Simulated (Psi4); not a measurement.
**CH3NS (thioformamide): levels of theory compared**

Aim: a comparison of 3 runs (PBE/aug-cc-pVDZ, PBE0/aug-cc-pVDZ, revPBE/aug-cc-pVDZ) of CH3NS (thioformamide). 

The calculation is run with Psi4 1.11.

## (1) The structure to begin with

The species is CH3NS (6 atoms), meant as a singlet with charge 0. SMILES: `NC=S`. The N1–C2 distance was set to 2.001 Å, away from the relaxed value.

Bond lengths: C2–S3 1.630 Å, N1–H4 1.007 Å, N1–H5 1.005 Å, C2–H6 1.092 Å. Angles: S3–C2–H6 121.3°, H4–N1–H5 119.2°. A long bond or contact: N1–C2 2.001 Å.

## (2) Energy and forces at PBE/aug-cc-pVDZ (run 1)

Contents of calc.py:

```python
import psi4

psi4.set_memory(2200000000)
psi4.set_num_threads(1)
psi4.set_output_file('run.log', False)

m = psi4.geometry("""
0 1
N     -2.28839976    -0.27081476    -1.28246263
C      0.96963737     0.26658366     0.56162660
S      2.96581177    -1.92837102     1.38978018
H     -2.79796440    -2.03842678    -1.77212847
H     -3.42913293     1.17928548    -1.73272768
H      1.32214688     2.25434878     0.99191724
units bohr
symmetry c1
""")

psi4.set_options({
    'basis': 'aug-cc-pVDZ',
    'puream': True,
    'e_convergence': 1e-09,
    'd_convergence': 1e-08,
    'scf_type': 'pk',
    'dft_radial_points': 99,
    'dft_spherical_points': 590,
})

e, wfn = psi4.gradient("pbe", return_wfn=True)
psi4.oeprop(wfn, "LOWDIN_CHARGES", "MULLIKEN_CHARGES", "DIPOLE")
print('gradient / Eh bohr^-1')
print(e.np.round(6))
print(f'energy = {wfn.energy():.10f} Eh')
```

Started as:

```bash
$ python calc.py
```

run.log:

```text
[...]
  Running in c1 symmetry.
[...]
  Nuclear repulsion =   83.310066218943334
[...]
  Multiplicity = 1
[...]
  Nalpha       = 16
  Nbeta        = 16
[...]
    Number of basis functions: 100
[...]
   @RKS iter   1:  -491.61883014651750    1.94420e-01   1.28068e-02 DIIS/ADIIS
[...]
   @RKS iter  14:  -492.47600372565080   -2.16005e-12   1.50489e-09 DIIS
[...]
    Orbital Energies [Eh]
    ---------------------
    Doubly Occupied:
       1A    -88.090604     2A    -14.008821     3A    -10.024747
       4A     -7.700884     5A     -5.722680     6A     -5.720993
       7A     -5.714535     8A     -0.754446     9A     -0.726647
      10A     -0.537424    11A     -0.440970    12A     -0.386581
      13A     -0.353829    14A     -0.303352    15A     -0.231117
      16A     -0.204944
[...]
  @RKS Final Energy:  -492.47600372565080
   => Energetics <=
    Nuclear Repulsion Energy =             83.3100662189433336
    One-Electron Energy =                -842.2994241405124285
    Two-Electron Energy =                 305.1258966072720114
    DFT Exchange-Correlation Energy =     -38.6125424113537221
    Empirical Dispersion Energy =           0.0000000000000000
    VV10 Nonlocal Energy =                  0.0000000000000000
    Total Energy =                       -492.4760037256507985
[...]
  -Total Gradient:
     Atom            X                  Y                   Z
    ------   -----------------  -----------------  -----------------
       1       -0.078479738441    -0.013520520196    -0.044502509718
       2        0.041373068538     0.035582271484     0.026857900891
       3        0.021989109078    -0.011222539402     0.010670895876
       4       -0.002795088955     0.010503690443    -0.000267052567
       5        0.003240858938    -0.012196818797     0.000318369237
       6        0.014679700631    -0.009149413301     0.006926317446
[...]
 Multipole Moments:
 ------------------------------------------------------------------------------------
     Multipole            Electronic (a.u.)      Nuclear  (a.u.)        Total (a.u.)
 ------------------------------------------------------------------------------------
 L = 1.  Multiply by 2.5417464519 to convert [e a0] to [Debye]
 Dipole X            :          3.9095125           -4.0974749           -0.1879623
 Dipole Y            :         -1.7771828            2.1624478            0.3852651
 Dipole Z            :          1.9233755           -1.9801143           -0.0567389
 Magnitude           :                                                    0.4324099
[...]
```

On the terminal:

```text
gradient / Eh bohr^-1
[[-0.07848  -0.013521 -0.044503]
 [ 0.041373  0.035582  0.026858]
 [ 0.021989 -0.011223  0.010671]
 [-0.002795  0.010504 -0.000267]
 [ 0.003241 -0.012197  0.000318]
 [ 0.01468  -0.009149  0.006926]]
energy = -492.4760037257 Eh
```

Wall time 37 s (1 thread of AMD EPYC 7R43 (Zen 3), shared host); peak memory 0.98 GiB.

## (3) Energy and forces at PBE0/aug-cc-pVDZ (run 2)

Contents of calc.dat:

```
memory 2200 mb

molecule {
  0 1
  N     -1.210969    -0.143309    -0.678650
  C      0.513110     0.141070     0.297200
  S      1.569440    -1.020450     0.735440
  H     -1.480619    -1.078689    -0.937770
  H     -1.814619     0.624051    -0.916920
  H      0.699650     1.192950     0.524900
  symmetry c1
  no_reorient
  no_com
}

set basis aug-cc-pVDZ
set puream true
set e_convergence 1e-09
set d_convergence 1e-08
set scf_type pk
set dft_radial_points 99
set dft_spherical_points 590

energy_value, wavefunction = gradient('pbe0', return_wfn=True)
oeprop(wavefunction, 'MAYER_INDICES', 'MULLIKEN_CHARGES', 'DIPOLE', title='PBE0')
```

Started as:

```bash
$ psi4 -n 1 calc.dat calc.out
```

calc.out:

```text
[...]
  Running in c1 symmetry.
[...]
  Nuclear repulsion =   83.310066137333123
[...]
  Multiplicity = 1
[...]
  Nalpha       = 16
  Nbeta        = 16
[...]
    Number of basis functions: 100
[...]
   @RKS iter   1:  -492.04644827311319   -3.36899e-01   9.27584e-03 ADIIS/DIIS
[...]
   @RKS iter  14:  -492.49402713557078   -3.41061e-13   2.53805e-09 DIIS
[...]
  @RKS Final Energy:  -492.49402713557078
   => Energetics <=
    Nuclear Repulsion Energy =             83.3100661373331235
    One-Electron Energy =                -842.2598965819133809
    Two-Electron Energy =                 295.6978609948447456
    DFT Exchange-Correlation Energy =     -29.2420576858352668
    Empirical Dispersion Energy =           0.0000000000000000
    VV10 Nonlocal Energy =                  0.0000000000000000
    Total Energy =                       -492.4940271355707750
[...]
  -Total Gradient:
     Atom            X                  Y                   Z
    ------   -----------------  -----------------  -----------------
       1       -0.081342185201    -0.013051754919    -0.046010927163
       2        0.042488345593     0.042646651087     0.028311497780
       3        0.032198152098    -0.021446865734     0.015026253002
       4       -0.006229420106     0.003672362182    -0.002959108892
       5       -0.002652906128    -0.007192431378    -0.002303695018
       6        0.015543690171    -0.004630570371     0.007938767987
[...]
 Multipole Moments:
 ------------------------------------------------------------------------------------
     Multipole            Electronic (a.u.)      Nuclear  (a.u.)        Total (a.u.)
 ------------------------------------------------------------------------------------
 L = 1.  Multiply by 2.5417464519 to convert [e a0] to [Debye]
 Dipole X            :        -32.4674719           32.3470638           -0.1204081
 Dipole Y            :         30.1740260          -29.7549303            0.4190957
 Dipole Z            :        -14.1318618           14.1160652           -0.0157966
 Magnitude           :                                                    0.4363357
[...]
  Mulliken Charges: (a.u.)
   Center  Symbol    Alpha    Beta     Spin     Total
       1     N     3.54980  3.54980  0.00000 -0.09961
       2     C     2.95892  2.95892  0.00000  0.08216
       3     S     7.86880  7.86880  0.00000  0.26241
       4     H     0.51889  0.51889  0.00000 -0.03778
       5     H     0.52244  0.52244  0.00000 -0.04487
       6     H     0.58115  0.58115  0.00000 -0.16230
   Total alpha = 16.00000, Total beta = 16.00000, Total charge =  0.00000
  Mayer Bond Indices:
[...]
```

It took 44 s on 1 thread of AMD EPYC 7R43 (Zen 3), shared host; peak memory 0.98 GiB.

## (4) Energy and gradient at revPBE/aug-cc-pVDZ (run 3)

Contents of job.py:

```python
import psi4

psi4.set_memory('2200 MB')
psi4.set_num_threads(1)
psi4.core.set_output_file('output.dat', False)

molecule = psi4.geometry("""
0 1
N     -2.28839976    -0.27081476    -1.28246263
C      0.96963737     0.26658366     0.56162660
S      2.96581177    -1.92837102     1.38978018
H     -2.79796440    -2.03842678    -1.77212847
H     -3.42913293     1.17928548    -1.73272768
H      1.32214688     2.25434878     0.99191724
units au
symmetry c1
""")

options = {'basis': 'aug-cc-pVDZ', 'puream': True, 'e_convergence': 1e-09, 'd_convergence': 1e-08, 'scf_type': 'pk', 'dft_radial_points': 99, 'dft_spherical_points': 590}
psi4.set_options(options)

E, wfn = psi4.gradient("revpbe", molecule=molecule, return_wfn=True)
psi4.oeprop(wfn, "QUADRUPOLE", "MULLIKEN_CHARGES", "WIBERG_LOWDIN_INDICES")
print('gradient / Eh bohr^-1')
print(E.np.round(6))
print(f'energy = {wfn.energy():.10f} Eh')
```

Started as:

```bash
$ python job.py
```

output.dat:

```text
[...]
  Running in c1 symmetry.
[...]
  Nuclear repulsion =   83.310066218943334
[...]
  Multiplicity = 1
[...]
  Nalpha       = 16
  Nbeta        = 16
[...]
    Number of basis functions: 100
[...]
   @RKS iter   1:  -491.84513831374437    1.54559e-01   1.25236e-02 DIIS/ADIIS
[...]
   @RKS iter  14:  -492.67041574916442    1.13687e-13   1.36003e-09 DIIS
[...]
  @RKS Final Energy:  -492.67041574916442
   => Energetics <=
    Nuclear Repulsion Energy =             83.3100662189433336
    One-Electron Energy =                -842.3121549752306692
    Two-Electron Energy =                 305.1450857319225634
    DFT Exchange-Correlation Energy =     -38.8134127247996545
    Empirical Dispersion Energy =           0.0000000000000000
    VV10 Nonlocal Energy =                  0.0000000000000000
    Total Energy =                       -492.6704157491644196
[...]
  -Total Gradient:
     Atom            X                  Y                   Z
    ------   -----------------  -----------------  -----------------
       1       -0.077159595896    -0.013337531370    -0.043759962899
       2        0.041754623012     0.033275776514     0.026790809697
       3        0.019705462881    -0.008820954314     0.009710373935
       4       -0.002559533361     0.010511881219    -0.000137184337
       5        0.003475444537    -0.012224192970     0.000443463604
       6        0.014791480614    -0.009408847274     0.006956341494
[...]
 Multipole Moments:
 ------------------------------------------------------------------------------------
     Multipole            Electronic (a.u.)      Nuclear  (a.u.)        Total (a.u.)
 ------------------------------------------------------------------------------------
 L = 1.  Multiply by 2.5417464519 to convert [e a0] to [Debye]
 Dipole X            :          3.9080469           -4.0974749           -0.1894279
 Dipole Y            :         -1.7744149            2.1624478            0.3880329
 Dipole Z            :          1.9229060           -1.9801143           -0.0572084
 Magnitude           :                                                    0.4355747
 L = 2.  Multiply by 1.3450342976 to convert [e a0^2] to [Debye ang]
 Quadrupole XX       :       -190.4559683          172.1976290          -18.2583392
 Quadrupole XY       :         50.8189174          -51.1770530           -0.3581355
[...]
```

On the terminal:

```text
gradient / Eh bohr^-1
[[-0.07716  -0.013338 -0.04376 ]
 [ 0.041755  0.033276  0.026791]
 [ 0.019705 -0.008821  0.00971 ]
 [-0.00256   0.010512 -0.000137]
 [ 0.003475 -0.012224  0.000443]
 [ 0.014791 -0.009409  0.006956]]
energy = -492.6704157492 Eh
```

Run time: 34 s. Hardware: 1 thread of AMD EPYC 7R43 (Zen 3), shared host; peak memory 0.98 GiB.

## (5) All runs side by side

```csv
run,level,energy (Eh),dipole moment (D),HOMO energy (eV),LUMO energy (eV),wall time
1,PBE/aug-cc-pVDZ,-492.476004,1.10,-5.58,-3.47,37 s
2,PBE0/aug-cc-pVDZ,-492.494027,1.11,-6.80,-2.69,44 s
3,revPBE/aug-cc-pVDZ,-492.670416,1.11,-5.52,-3.41,34 s
```

## (6) Outcome

```
                       quantity          value
            run 3: total energy  -492.67042 Eh
           run 3: dipole moment         1.11 D
             run 3: HOMO energy       -5.52 eV
             run 3: LUMO energy       -3.41 eV
           run 3: HOMO–LUMO gap        2.11 eV
run 3: largest force on an atom     4.613 eV/Å
```

What this shows: The dipole moment (its size) runs from 1.10 D (PBE/aug-cc-pVDZ) to 1.11 D (PBE0/aug-cc-pVDZ). The HOMO–LUMO gap runs from 2.11 eV (PBE/aug-cc-pVDZ) to 4.11 eV (PBE0/aug-cc-pVDZ). Totals of different functionals can't be ranked against each other. All runs together took 1.9 min, the longest 44 s.
